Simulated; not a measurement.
The input, for the program:

```yaml
crystal:
  periodic: [false, false, false]
  atoms:
    - {symbol: C, position_ang: [-0.313169, 0.000000, 0.459731]}
    - {symbol: C, position_ang: [0.294181, 0.000000, -0.575472]}
    - {symbol: H, position_ang: [0.226271, 0.000000, 1.379185]}
basis:
  gaussian: {orbitals: 6-31G}
magnetization: {spin_polarized: false, initial_magnetization: 1}
correlation: {method: sc_nevpt2, electrons: outside_noble_gas, active_space: {window: {electrons: 9, orbitals: 9}, shells: [{species: C, l: s, shell: 2}, {species: C, l: p, shell: 2}, {species: H, l: s, shell: 1}]}}
```

```sh
$ dft run in.yaml --threads 1 --pin off --events-out ev --progress --plain --max-ram 2393MiB
```

Log:

```
458 factors; integrals over basis functions are off by at most 5.6e-8 eV
mean field evaluation 1: about -2068.9890 eV, gradient 1.2e1 eV
mean field evaluation 2: about -2068.9983 eV, gradient 1.2e1 eV
mean field evaluation 4: about -2069.7298 eV, gradient 4.3e0 eV
mean field evaluation 8: about -2069.9184 eV, gradient 6.3e-1 eV
mean field evaluation 16: about -2069.9334 eV, gradient 7.8e-7 eV
mean field evaluation 32: about -2069.7877 eV, gradient 2.2e-6 eV
mean field -2069.93338681 eV, -76.0686489140 hartree, gradient 7.8e-7 eV, S^2 0.750000; 8 other end points of the search recorded, 0 dependent functions left out
reference -2069.93338681 eV, -76.0686489140 hartree; 7, 6 occupied and 13, 14 virtual orbitals, 458 factors
state -2074.15613558 eV, -76.2238320692 hartree
state -2074.15613558 eV, -76.2238320692 hartree; corrected -2075.14500650 eV, -76.2601724052 hartree
Total energy: -2075.14500650 eV, -76.2601724052 hartree
Checks for a lower state left out: starts, orbital_swaps
```

Natural occupations: 1.9862 1.9713 1.9135 1.8754 1.0119 0.1190 0.0893 0.0188 0.0145.

For the same geometry and basis full CI lies 344.0 meV lower.

Ran on 1 thread of Intel Xeon Platinum 8259CL, shared host: 3.1 s wall, 0.11 GiB peak host memory.
